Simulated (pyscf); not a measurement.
6 gas-phase steps of one pattern: hydrogen abstraction on the doublet surface, C–H broken and H–Si formed. Optimised with ωB97X-D3(BJ)/def2-SVP in PySCF. Electronic energies in kcal/mol, from the separated reactants; ΔE‡ and ΔE at ωB97M-D3(BJ)/def2-TZVP. Rows were drawn at random from the steps of this pattern with a verified saddle, stable references and no exit in the data more than 5 kcal/mol lower.

```tsv
row	step	ΔE	ΔE‡
1	H₃C–CH₃ + SiH₃• → •H₂C–CH₃ + SiH₄	+11.3	20.0
2	H₃C–CH₃ + •H₂Si–Cl -> •H₂C–CH₃ + H₃Si–Cl	+11.6	19.4
3	CH₄ + H₃C–SiH₂• → CH₃• + H₃C–SiH₃	+14.6	23.2
4	H₃C–Si•(Cl)–Cl + CH₄ → H₃C–SiH(Cl)–Cl + CH₃•	+15.0	22.3
5	H₂N–SiH•–NH–SiH₂–NH₂ + CH₄ → H₂N–SiH₂–NH–SiH₂–NH₂ + CH₃•	+15.3	24.6
6	CH₄ + Cl–SiH•–Cl → CH₃• + Cl–SiH₂–Cl	+15.9	?
```

Q: From a straight line through the complete rows, estimate the missing barrier and say how far the line can be trusted.

A: Over the 5 complete rows the means are +13.6 (ΔE) and 21.9 (ΔE‡); least squares gives b = 1.05 and a = 7.7 kcal/mol, with residuals of 0.7 kcal/mol (root mean square; largest 1.1, row 4). For row 6: 7.7 + 1.05 × (+15.9) = 24.4 kcal/mol, an extrapolation. The computed barrier is 22.7 kcal/mol, 1.7 under the line. The scatter is small against the spread of the barriers (19.4 to 24.6), yet the miss at row 6 is larger than any residual of the fit: a close fit to five points doesn't guarantee as close an estimate for a new step. Each barrier is that of the saddle found.
